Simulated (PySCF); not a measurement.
A species of formula C4H11N has this rotational fingerprint, computed with PBE0/def2-SVPD in PySCF (dipole) on a GFN2-xTB geometry, gas phase:

| Quantity | Value |
| --- | --- |
| Rotational constants | A = 18752, B = 2066, C = 1960 MHz |
| Dipole components | \|μa\| = 0.05 D, \|μb\| = 0.19 D, \|μc\| = 0.89 D |
| Inertial defect | -13.70 u·Å² |
| κ | -0.99 |

Question: Which structure is it? (One computed conformer of each.)
A. `[CH3:1][CH2:2][CH2:3][NH:4][CH3:5]` with C1–C2–C3–N4 174°, C2–C3–N4–C5 178°
B. tert-butylamine (`CC(C)(C)N`)

Answer: A. It is CCCNC, a near-prolate asymmetric top. The candidates at the same level (rigid rotor, commonest isotopes):

| SMILES | A (MHz) | B (MHz) | C (MHz) | μa (D) | μb (D) | μc (D) | Δ (u·Å²) | point group | rotor |
| --- | --- | --- | --- | --- | --- | --- | --- | --- | --- |
| CCCNC | 18752 | 2066 | 1960 | 0.05 | 0.19 | 0.89 | -13.70 | – | near-prolate asymmetric top |
| CC(C)(C)N | 4633 | 4608 | 4508 | 0.14 | 1.15 | 0.11 | -106.65 | Cs | asymmetric top |

`CC(C)(C)N` has C 130 % too high. No structure here is proved a minimum.

Time and hardware: of two timed runs behind this (TDDFT PBE0/def2-SVPD; inputs of 16 atoms), the shorter needed 17 s of wall time and the longer 26 s, on one thread (processor not recorded).
